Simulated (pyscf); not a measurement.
Optimised with ωB97X-D3(BJ)/def2-SVP in PySCF.

Problem. Estimate by transition-state theory the rate constant of `[GeH3][AsH2]` + `[GaH3]` → `[GaH2][AsH][GeH3]` + `[H][H]` (singlet surface; As–H, Ga–H broken, As–Ga, H–H formed) at 298 K, with ωB97M-D3(BJ)/def2-TZVP energies (ideal gas, 1 atm, RRHO with modes under 100 cm⁻¹ raised to 100, one conformer, R ln 2 for chiral ones without a mode under 150 cm⁻¹; no tunnelling).

Solution. The electronic barrier is 18.9 kcal/mol and the thermal terms add +11.2, so ΔG‡ = 30.1 kcal/mol. With k_BT/h = 6.21e+12 s⁻¹ and RT = 0.592 kcal/mol, and a volume of 4.06e-20 cm³ per molecule at 1 atm, k = 2.2e-29 cm³ molecule⁻¹ s⁻¹. Wigner's tunnelling factor for 1273i cm⁻¹ would be 2.57, likely too low at so high a frequency. A shift of 1 kcal/mol in the barrier changes k by a factor 5.4. On the reactant side the descent ends in a complex, 6.7 kcal/mol under the separated species and 19.6 kcal/mol under the saddle at ωB97X-D3(BJ)/def2-TZVP. On the product side the descent ends in an adduct with a Ga–Ge contact, 1.6 kcal/mol under the separated species and 33.0 kcal/mol under the saddle at ωB97X-D3(BJ)/def2-TZVP. At the saddle there is also a short Ga–H contact that neither side keeps. At ωB97X-D3(BJ)/def2-TZVP the barrier from the zero used here is only 12.9 kcal/mol, so the choice of functional alone shifts k by several orders of magnitude. H₂Ga–AsH–GeH₃ is bent sharply at As, which brings Ga and Ge into a short contact. One saddle was located; it need not be the lowest between these sides. Elements up to Kr have no core potential and no relativistic terms here.
